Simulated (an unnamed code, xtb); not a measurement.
# Two isomers of C4H7N2+

Structure a is `Cc1c[nH+]c[nH]1`, a singlet and structure b is `Cc1[nH]cc[nH+]1`, a singlet. Both are isolated ions in the gas phase, relaxed with PBE0-D3(BJ)/def2-SVP.

Problem. Which of the two would you expect CCSD(T)/def2-SVP + ΔMP2/def2-TZVPP electronic energies to favour?

Solution. Structure b; the calculation gives E(b) − E(a) = −2.3 kcal/mol.

Level by level:

| level | geometry | E(b) − E(a) (kcal/mol) | departure from the last row (kcal/mol) | job, with rough time for the two |
| --- | --- | --- | --- | --- |
| GFN2-xTB | GFN2-xTB | −2.4 | −0.1 | optimisation |
| HF/STO-3G | GFN2-xTB | −4.2 | −1.9 | single point, 0.76 s |
| r2SCAN-D4/def2-SVP | GFN2-xTB | −2.4 | −0.1 | single point, 5.3 s |
| PBE0-D3(BJ)/def2-SVP | PBE0-D3(BJ)/def2-SVP | −2.5 | −0.2 | optimisation, 41 s |
| HF/def2-SVP | PBE0-D3(BJ)/def2-SVP | −3.4 | −1.1 | part of the CCSD(T) run |
| MP2/def2-SVP | PBE0-D3(BJ)/def2-SVP | −1.8 | +0.6 | part of the CCSD(T) run |
| CCSD(T)/def2-SVP | PBE0-D3(BJ)/def2-SVP | −2.2 | +0.1 | single point |
| CCSD(T)/def2-SVP + ΔMP2/def2-TZVPP | PBE0-D3(BJ)/def2-SVP | −2.3 |  | single point, 66 s |

As drawn, both hold the same kinds of bond in the same numbers.

The levels shown agree on the order. The largest departure from CCSD(T)/def2-SVP + ΔMP2/def2-TZVPP is that of HF/STO-3G, 1.9 kcal/mol. The last row adds to CCSD(T) the change of the MP2 difference between the two basis sets, here −0.1 kcal/mol.

With thermal terms from frequencies at re-optimised GFN2-xTB minima (ideal gas, soft modes damped towards free rotors, one conformer each, 298.15 K, 1 atm): the zero-point term adds −0.1 kcal/mol; ΔH is −2.3 and ΔG −2.5 kcal/mol.

The correlated steps freeze 6 core orbitals. Run with the unnamed code, xtb 6.7.1; the last row on 2 threads of Intel(R) Xeon(R) Processor @ 2.70GHz on a shared host.
